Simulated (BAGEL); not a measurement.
**C5H12S (neopentyl mercaptan) at HF/STO-3G (density fitting with cc-pvqz-jkfit)**

Aim: the energy change on altering one bond length of C5H12S (neopentyl mercaptan) at HF/STO-3G (density fitting with cc-pvqz-jkfit), from 2 runs. 

The results are computed with BAGEL 1.2.2.

2 further runs of the same task are left out: 2 set aside as unsound or not needed. Runs told in other sessions of the task aren't counted.

**1. Starting point**

The species is C5H12S (18 atoms), meant as a singlet with charge 0. SMILES: `CC(C)(C)CS`. The coordinates come from a PBE0-D4/def2-TZVP relaxation. This is one conformer, not always the lowest.

Some bond lengths: C1–C2 1.524 Å, C2–C3 1.528 Å, C2–C4 1.524 Å, C2–C5 1.534 Å, C5–S6 1.813 Å, C1–H7 1.093 Å, C1–H8 1.092 Å, C1–H9 1.094 Å, C3–H10 1.094 Å, C3–H11 1.093 Å, C3–H12 1.094 Å, C4–H13 1.094 Å, C4–H14 1.093 Å, C4–H15 1.092 Å, C5–H16 1.093 Å, C5–H17 1.094 Å. Some angles: C1–C2–C3 109.4°, C1–C2–C4 109.9°, C1–C2–C5 110.6°, C3–C2–C4 109.5°, C3–C2–C5 106.9°, C4–C2–C5 110.5°, C2–C5–S6 117.3°, C2–C1–H7 110.5°, C2–C1–H8 111.2°, C2–C1–H9 111.2°.

**2. The energy at HF/STO-3G (density fitting with cc-pvqz-jkfit)**

job.json reads:

```json
{ "bagel" : [

{
  "title" : "molecule",
  "basis" : "sto-3g",
  "df_basis" : "cc-pvqz-jkfit",
  "angstrom" : "true",
  "geometry" : [
    { "atom" : "C", "xyz" : [      -0.641340,      -1.304810,      -0.273210 ] },
    { "atom" : "C", "xyz" : [       0.184780,      -0.042780,      -0.055390 ] },
    { "atom" : "C", "xyz" : [       1.539990,      -0.420320,       0.540390 ] },
    { "atom" : "C", "xyz" : [       0.394010,       0.675710,      -1.382910 ] },
    { "atom" : "C", "xyz" : [      -0.502560,       0.884460,       0.954430 ] },
    { "atom" : "S", "xyz" : [      -2.147380,       1.510940,       0.521380 ] },
    { "atom" : "H", "xyz" : [      -0.113250,      -1.998370,      -0.932460 ] },
    { "atom" : "H", "xyz" : [      -1.602360,      -1.072140,      -0.737440 ] },
    { "atom" : "H", "xyz" : [      -0.831790,      -1.822090,       0.672290 ] },
    { "atom" : "H", "xyz" : [       2.152770,       0.467340,       0.721830 ] },
    { "atom" : "H", "xyz" : [       2.091660,      -1.073650,      -0.140550 ] },
    { "atom" : "H", "xyz" : [       1.422480,      -0.949480,       1.490460 ] },
    { "atom" : "H", "xyz" : [       1.018080,       1.564990,      -1.254040 ] },
    { "atom" : "H", "xyz" : [       0.891910,       0.018290,      -2.100300 ] },
    { "atom" : "H", "xyz" : [      -0.559640,       0.990310,      -1.811710 ] },
    { "atom" : "H", "xyz" : [      -0.564710,       0.399610,       1.931530 ] },
    { "atom" : "H", "xyz" : [       0.100350,       1.787370,       1.087330 ] },
    { "atom" : "H", "xyz" : [      -2.832970,       0.384650,       0.768360 ] }
  ]
},

{ "title" : "hf" },

{ "title" : "print", "file" : "orbitals.molden", "orbitals" : "true" }

]}
```

Command:

```bash
$ BAGEL_NUM_THREADS=1 BAGEL job.json > job.out
```

The log of the run:

```text
* using 1 threads per process

  ===============================================================
  ===============================================================

  *** Geometry ***

  { "atom" : "C", "xyz" : [     -1.211957,     -2.465734,     -0.516292 ] },
  { "atom" : "C", "xyz" : [      0.349184,     -0.080842,     -0.104672 ] },
  { "atom" : "C", "xyz" : [      2.910159,     -0.794290,      1.021189 ] },
  { "atom" : "C", "xyz" : [      0.744571,      1.276907,     -2.613321 ] },
  { "atom" : "C", "xyz" : [     -0.949701,      1.671387,      1.803611 ] },
  { "atom" : "S", "xyz" : [     -4.057960,      2.855263,      0.985265 ] },
  { "atom" : "H", "xyz" : [     -0.214011,     -3.776372,     -1.762094 ] },
  { "atom" : "H", "xyz" : [     -3.028022,     -2.026051,     -1.393560 ] },
  { "atom" : "H", "xyz" : [     -1.571855,     -3.443251,      1.270444 ] },
  { "atom" : "H", "xyz" : [      4.068146,      0.883145,      1.364061 ] },
  { "atom" : "H", "xyz" : [      3.952665,     -2.028904,     -0.265601 ] },
  { "atom" : "H", "xyz" : [      2.688098,     -1.794257,      2.816561 ] },
  { "atom" : "H", "xyz" : [      1.923892,      2.957402,     -2.369792 ] },
  { "atom" : "H", "xyz" : [      1.685466,      0.034563,     -3.968992 ] },
  { "atom" : "H", "xyz" : [     -1.057566,      1.871415,     -3.423636 ] },
  { "atom" : "H", "xyz" : [     -1.067147,      0.755153,      3.650063 ] },
  { "atom" : "H", "xyz" : [      0.189634,      3.377640,      2.054756 ] },
  { "atom" : "H", "xyz" : [     -5.353537,      0.726883,      1.451990 ] },

  Number of auxiliary basis functions:     1290

  Since a DF basis is specified, we compute 2- and 3-index integrals:
    o Being stored without compression. Storage requirement is 0.022 GB

  Number of basis functions:       46
  Number of electrons      :       58

    * METHOD: MOLECULE                             2.50

  *** RHF ***

  === Nuclear Repulsion ===
   318.5242256657

      * DIIS with orbital gradients will be used.

  === RHF iteration (sto-3g) ===
      0       -587.15383605          0.00771718           0.24
      1       -587.20815048          0.00208693           0.24
      2       -587.21152062          0.00053872           0.24
      3       -587.21179842          0.00004801           0.24
      4       -587.21180076          0.00001101           0.23
      5       -587.21180090          0.00000326           0.23
      6       -587.21180092          0.00000049           0.23
      7       -587.21180092          0.00000011           0.23
      8       -587.21180092          0.00000003           0.22
      9       -587.21180092          0.00000001           0.24
    * SCF iteration converged.

    * Permanent dipole moment:
           (   -0.180465,     0.341382,    -0.110717) a.u.

    * METHOD: HF                                   2.77

    * METHOD: PRINT                                0.00

  ===============================================================
```

Wall time 5.7 s (1 thread of Arm Neoverse V2, shared host); peak memory 0.18 GiB.

**3. The distorted shape at the same level**

job.json reads:

```json
{ "bagel" : [

{
  "title" : "molecule",
  "basis" : "sto-3g",
  "df_basis" : "cc-pvqz-jkfit",
  "angstrom" : true,
  "geometry" : [
    { "atom" : "C", "xyz" : [       0.181393,       0.046780,      -0.569595 ] },
    { "atom" : "C", "xyz" : [       1.007513,       1.308810,      -0.351775 ] },
    { "atom" : "C", "xyz" : [       2.362723,       0.931270,       0.244005 ] },
    { "atom" : "C", "xyz" : [       1.216743,       2.027300,      -1.679295 ] },
    { "atom" : "C", "xyz" : [       0.320173,       2.236050,       0.658045 ] },
    { "atom" : "S", "xyz" : [      -1.324647,       2.862530,       0.224995 ] },
    { "atom" : "H", "xyz" : [       0.709483,      -0.646780,      -1.228845 ] },
    { "atom" : "H", "xyz" : [      -0.779627,       0.279450,      -1.033825 ] },
    { "atom" : "H", "xyz" : [      -0.009057,      -0.470500,       0.375905 ] },
    { "atom" : "H", "xyz" : [       2.975503,       1.818930,       0.425445 ] },
    { "atom" : "H", "xyz" : [       2.914393,       0.277940,      -0.436935 ] },
    { "atom" : "H", "xyz" : [       2.245213,       0.402110,       1.194075 ] },
    { "atom" : "H", "xyz" : [       1.840813,       2.916580,      -1.550425 ] },
    { "atom" : "H", "xyz" : [       1.714643,       1.369880,      -2.396685 ] },
    { "atom" : "H", "xyz" : [       0.263093,       2.341900,      -2.108095 ] },
    { "atom" : "H", "xyz" : [       0.258023,       1.751200,       1.635145 ] },
    { "atom" : "H", "xyz" : [       0.923083,       3.138960,       0.790945 ] },
    { "atom" : "H", "xyz" : [      -2.832970,       0.384650,       0.768360 ] }
  ]
},

{ "title" : "hf", "charge" : 0 },

{ "title" : "print", "file" : "orbitals.molden", "orbitals" : true }

]}
```

Command:

```bash
$ BAGEL_NUM_THREADS=1 BAGEL job.json > job.out
```

The log of the run:

```text
* using 1 threads per process

  ===============================================================
  ===============================================================

  *** Geometry ***

  { "atom" : "C", "xyz" : [      0.342783,      0.088401,     -1.076379 ] },
  { "atom" : "C", "xyz" : [      1.903924,      2.473292,     -0.664758 ] },
  { "atom" : "C", "xyz" : [      4.464899,      1.759845,      0.461103 ] },
  { "atom" : "C", "xyz" : [      2.299311,      3.831042,     -3.173408 ] },
  { "atom" : "C", "xyz" : [      0.605039,      4.225522,      1.243525 ] },
  { "atom" : "S", "xyz" : [     -2.503220,      5.409398,      0.425179 ] },
  { "atom" : "H", "xyz" : [      1.340729,     -1.222237,     -2.322181 ] },
  { "atom" : "H", "xyz" : [     -1.473282,      0.528084,     -1.953646 ] },
  { "atom" : "H", "xyz" : [     -0.017115,     -0.889116,      0.710357 ] },
  { "atom" : "H", "xyz" : [      5.622886,      3.437280,      0.803975 ] },
  { "atom" : "H", "xyz" : [      5.507405,      0.525230,     -0.825687 ] },
  { "atom" : "H", "xyz" : [      4.242838,      0.759878,      2.256475 ] },
  { "atom" : "H", "xyz" : [      3.478632,      5.511537,     -2.929879 ] },
  { "atom" : "H", "xyz" : [      3.240206,      2.588698,     -4.529078 ] },
  { "atom" : "H", "xyz" : [      0.497174,      4.425550,     -3.983722 ] },
  { "atom" : "H", "xyz" : [      0.487593,      3.309288,      3.089976 ] },
  { "atom" : "H", "xyz" : [      1.744374,      5.931775,      1.494669 ] },
  { "atom" : "H", "xyz" : [     -5.353537,      0.726883,      1.451990 ] },

  Number of auxiliary basis functions:     1290

  Since a DF basis is specified, we compute 2- and 3-index integrals:
    o Being stored without compression. Storage requirement is 0.022 GB

  Number of basis functions:       46
  Number of electrons      :       58

    * METHOD: MOLECULE                             2.33

  *** RHF ***

  === Nuclear Repulsion ===
   313.7226329416

      * DIIS with orbital gradients will be used.

  === RHF iteration (sto-3g) ===
      0       -586.81004526          0.00944159           0.23
      1       -586.84247827          0.00668620           0.23
      2       -586.88606948          0.00273864           0.23
      3       -586.89334313          0.00035508           0.23
      4       -586.89346635          0.00005763           0.23
      5       -586.89347530          0.00003567           0.23
      6       -586.89348117          0.00002323           0.23
      7       -586.89348467          0.00001809           0.23
      8       -586.89348882          0.00001124           0.23
      9       -586.89349111          0.00000308           0.23
     10       -586.89349116          0.00000285           0.24
     11       -586.89349118          0.00000049           0.23
     12       -586.89349118          0.00000013           0.23
     13       -586.89349118          0.00000005           0.24
     14       -586.89349118          0.00000002           0.24
     15       -586.89349118          0.00000002           0.23
     16       -586.89349118          0.00000001           0.23
     17       -586.89349118          0.00000001           0.23
     18       -586.89349118          0.00000001           0.23
    * SCF iteration converged.

    * Permanent dipole moment:
           (   -0.544520,    -0.163213,    -0.008556) a.u.

    * METHOD: HF                                   4.82

    * METHOD: PRINT                                0.00

  ===============================================================
```

Wall time 7.5 s (1 thread of Arm Neoverse V2, shared host); peak memory 0.18 GiB.

**4. Results**

At HF/STO-3G (density fitting with cc-pvqz-jkfit):

| quantity | value |
| --- | --- |
| first shape: total energy | -587.21180 Eh |
| first shape: dipole moment | 1.02 D |
| first shape: HOMO energy | -6.94 eV |
| first shape: LUMO energy | 12.41 eV |
| first shape: HOMO–LUMO gap | 19.35 eV |
| distorted shape: total energy | -586.89349 Eh |
| distorted shape: dipole moment | 1.45 D |
| distorted shape: HOMO energy | -4.74 eV |
| distorted shape: LUMO energy | 1.65 eV |
| distorted shape: HOMO–LUMO gap | 6.39 eV |
| energy change with the S6–H18 bond stretched from 1.341 to 2.951 Å | 8.662 eV |

In words: One bond (distorted shape) is far stretched, which a spin-restricted single reference describes badly; a broken-symmetry solution may lie lower. With the S6–H18 bond stretched from 1.341 to 2.951 Å the energy rises by 8.66 eV (200 kcal/mol). The first shape isn't relaxed at this level, so the change isn't measured from a minimum. A restricted reference can't describe the breaking bond well at this length. The minimal basis adds a large error of its own.
